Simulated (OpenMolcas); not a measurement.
**One shape, several levels: H2S (hydrogen sulfide)**

Wanted: a comparison of 3 runs (B3LYP/pcseg-0, UB3LYP/pcseg-0, CCSD(T)/pcseg-0) of H2S (hydrogen sulfide). 

The calculation is run with OpenMolcas 26.06.

### Step 1. Starting point

The species is H2S (3 atoms), meant as a singlet with charge 0. As SMILES, `S`. The S1–H2 distance was set to 2.012 Å, away from the relaxed value. At this shape a bond of the SMILES string is far longer than usual.

Bond lengths: S1–H3 1.341 Å. A long bond or contact: S1–H2 2.012 Å.

### Step 2. The energy at B3LYP/pcseg-0 (run 1)

File run.inp:

```
&GATEWAY
BASLIB
$CurrDir
COORD
3
angstrom
S        0.694306      -0.919771       0.284651
H        0.097900       0.997700       0.162400
H       -0.394594      -1.356271      -0.365549
BASIS
pcseg-0
GROUP
NoSym
&SEWARD
GRIDINPUT
Grid=UltraFine
End of Grid
&SCF
KSDFT
B3LYP
THRESHOLDS
1e-10 1e-07 1e-07 1e-05
PRORBITALS
1 1
```

The basis set pcseg-0 is read from a file made from the Basis Set Exchange's data (not shown).

Launch:

```console
$ export MOLCAS_MEM=1860
$ pymolcas run.inp > run.log
```

Output:

```text
--- Start Module: gateway ---
[...]
--- Stop Module: gateway /rc=_RC_ALL_IS_WELL_ ---
--- Start Module: seward ---
[...]
      Basis functions           17
--- Stop Module: seward /rc=_RC_ALL_IS_WELL_ ---
--- Start Module: scf ---
[...]
       Convergence after  11 Iterations
[...]
::    Total KS-DFT energy                            -398.8471400740
[...]
      Total spin, S                                     0.0000000000
[...]
      Total electronic charge=   18.000000
      Total            charge=   -0.000000
[...]
      Dipole Moment (debye):
      Origin of the operator (angstrom)=    0.6443   -0.8759    0.2617
                   X= -1.4000E+00               Y=  2.8847E-01               Z= -7.4381E-01           Total=  1.6113E+00
      Quadrupole Moment (debye*angstrom):
[...]
--- Stop Module: scf /rc=_RC_ALL_IS_WELL_ ---
[...]
```

Wall time 2.9 s (1 thread of Arm Neoverse V2, shared host); peak memory 0.37 GiB.

### Step 3. The energy at UB3LYP/pcseg-0 (run 2)

File run.input:

```
* H2S Kohn-Sham DFT

&gateway
  baslib=$CurrDir
  coord
  3
  angstrom
  S        0.694306      -0.919771       0.284651
  H        0.097900       0.997700       0.162400
  H       -0.394594      -1.356271      -0.365549
  basis=pcseg-0
  group=NoSym

&seward
  gridinput
  Grid=UltraFine
  End of Grid

&scf
  uhf
  ksdft=B3LYP
  thresholds=1e-10 1e-07 1e-07 1e-05
  scramble=0.25
  prorbitals=1 1
```

The basis set pcseg-0 is read from a file made from the Basis Set Exchange's data (not shown).

Launch:

```console
$ export MOLCAS_MEM=1860
$ pymolcas run.input > run.log
```

Output:

```text
--- Start Module: gateway ---
[...]
--- Stop Module: gateway /rc=_RC_ALL_IS_WELL_ ---
--- Start Module: seward ---
[...]
      Basis functions           17
--- Stop Module: seward /rc=_RC_ALL_IS_WELL_ ---
--- Start Module: scf ---
[...]
       Convergence after  16 Iterations
[...]
::    Total KS-DFT energy                            -398.8471400740
[...]
      Total spin, S                                    -0.0000000000
[...]
      Total electronic charge=   18.000000
      Total            charge=   -0.000000
[...]
      Dipole Moment (debye):
      Origin of the operator (angstrom)=    0.6443   -0.8759    0.2617
                   X= -1.4000E+00               Y=  2.8847E-01               Z= -7.4381E-01           Total=  1.6113E+00
      Quadrupole Moment (debye*angstrom):
[...]
--- Stop Module: scf /rc=_RC_ALL_IS_WELL_ ---
[...]
```

It took 4.8 s on 1 thread of Arm Neoverse V2, shared host; peak memory 0.37 GiB.

### Step 4. The energy at CCSD(T)/pcseg-0 (run 3)

File run.input:

```
&GATEWAY
BasLib=$CurrDir
Coord
3
angstrom
S        0.694306      -0.919771       0.284651
H        0.097900       0.997700       0.162400
H       -0.394594      -1.356271      -0.365549
Basis=pcseg-0
Group=NoSym
&SEWARD
&SCF
Thresholds=1e-10 1e-07 1e-07 1e-05
PrOrbitals=1 1
&RASSCF
FileOrb=$Project.ScfOrb
Spin=1
Nactel=0 0 0
Inactive=9
Ras2=0
OutOrbitals=Canonical
OrbListing=Nothing
&MOTRA
JobIph
Frozen=5
&CCSDT
CCT
Triples=2
Iterations=80
Accuracy=1e-08
Extrapolation=5 4
```

The basis set pcseg-0 is read from a file made from the Basis Set Exchange's data (not shown).

Launch:

```console
$ export MOLCAS_MEM=1860
$ pymolcas run.input > run.log
```

Output:

```text
--- Start Module: gateway ---
[...]
--- Stop Module: gateway /rc=_RC_ALL_IS_WELL_ ---
[...]
      Basis functions           17
[...]
       Convergence after  10 Iterations
[...]
::    Total SCF energy                               -398.0792029789
[...]
      Total spin, S                                     0.0000000000
[...]
      Number of active orbitals                  0
[...]
      Spin quantum number                      0.0
[...]
      Active orbitals                            0
[...]
      Number of CSFs                             1
[...]
      Number of root(s) required                 1
[...]
      Convergence after  4 iterations
[...]
      Natural orbitals and occupation numbers for root  1
      ************************************************************************************************************************
      *                                                    Final results                                                     *
      ************************************************************************************************************************
[...]
::    RASSCF root number  1 Total energy:   -398.07920298
[...]
      Total electronic charge=   18.000000
      Total            charge=   -0.000000
[...]
      Dipole Moment (debye):
      Origin of the operator (angstrom)=    0.6443   -0.8759    0.2617
                   X= -1.5445E+00               Y=  3.3983E-01               Z= -8.1824E-01           Total=  1.7806E+00
      Quadrupole Moment (debye*angstrom):
[...]
--- Start Module: motra ---
[...]
      *** WARNING: Default frozen orbitals is overwritten by user input.
      *** Default values:   5
[...]
--- Stop Module: motra /rc=_RC_ALL_IS_WELL_ ---
--- Start Module: ccsdt ---
[...]
      Convergence after                    15  Iterations
      Total energy (diff) :    -398.17821386      -0.00000000
[...]
 METHOD                       : CCSD+T(CCSD)+<T3(1)WT1> = CCSD(T)
[...]
       CCSD     =      -398.1782138604211
[...]
--- Stop Module: ccsdt /rc=_RC_ALL_IS_WELL_ ---
[...]
```

It took 2 s on 1 thread of Arm Neoverse V2, shared host; peak memory 0.37 GiB.

### Step 5. The series

```csv
run,level,scramble,integration grid,energy (Eh),dipole moment (D) of the reference,HOMO energy (eV),LUMO energy (eV),wall time
1,B3LYP/pcseg-0,–,UltraFine,-398.847140,1.61,-7.11,-3.27,2.9 s
2,UB3LYP/pcseg-0,0.25,UltraFine,-398.847140,1.61,-7.11,-3.27,4.8 s
3,CCSD(T)/pcseg-0,–,–,-398.179653,1.78,-10.72,0.39,2 s
```

### Step 6. Outcome

```
                                          quantity          value
                               run 3: total energy  -398.17965 Eh
         run 3: dipole moment (mean-field density)         1.78 D
        run 3: HOMO energy (Hartree–Fock orbitals)      -10.72 eV
        run 3: LUMO energy (Hartree–Fock orbitals)        0.39 eV
      run 3: HOMO–LUMO gap (Hartree–Fock orbitals)       11.11 eV
run 3: correlation energy (5 core orbitals frozen)     -100.5 mEh
                             run 3: (T) correction      -1.44 mEh
```

All runs together took 9.7 s, the longest 4.8 s.
